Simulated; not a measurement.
Results of PBEsol (plane waves, PAW) for zinc-blende CuBr.

A relaxed, unreconstructed slab of the (110) face has 16 atoms, two equal faces of 22.057 Å² each and an energy of -74605.3750 eV. A bulk cell of 4 atoms with the same orientation and in-plane k mesh has -18651.3316 eV. Energies are extrapolated to zero smearing.

Run with plane-wave cutoff 500 eV, 6×8×1 k mesh (along the axes of the cell as run), gaussian smearing 0.02 eV, scalar-relativistic PAW data made under PBE.

Worked out: γ = (E_slab − N E_bulk per atom)/2A = [-74605.3750 − 16 × (-18651.3316/4)]/(2 × 22.057) = -0.0011 eV/Å². With 16.022 J/m² per eV/Å² this is -0.02 J/m², or -0.02 eV per surface cell and face.

The program is a first-principles code.
